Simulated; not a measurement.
Chalcopyrite CdSnP2, treated with BLYP (plane waves, PAW).

Run with plane-wave cutoff 520 eV, 8×8×8 k mesh, Fermi–Dirac smearing 0.01 eV, scalar-relativistic PAW data made under PBE.

Results at a series of volumes:

```json
[
 {"V (Å³/atom)": "26.734", "E − E_lowest (meV/atom)": "6.98"},
 {"V (Å³/atom)": "27.291", "E − E_lowest (meV/atom)": "1.66"},
 {"V (Å³/atom)": "27.848", "E − E_lowest (meV/atom)": "0.00"},
 {"V (Å³/atom)": "28.405", "E − E_lowest (meV/atom)": "1.62"},
 {"V (Å³/atom)": "28.962", "E − E_lowest (meV/atom)": "6.15"}
]
```

What bulk modulus B0 and pressure derivative B′ does a third-order Birch–Murnaghan fit give?

V0 = 27.842 Å³/atom, B0 = 47.0 GPa, B′ = 4.7 (fit to the energies at full precision).

Shape and atoms are relaxed at each volume.

Note: the relaxation could not lower the start's symmetry, so the cell can be a saddle point above a distorted one; this level leaves the solid without a gap, although one is measured.

Spin–orbit coupling is not included.

Computed values are for the static lattice.
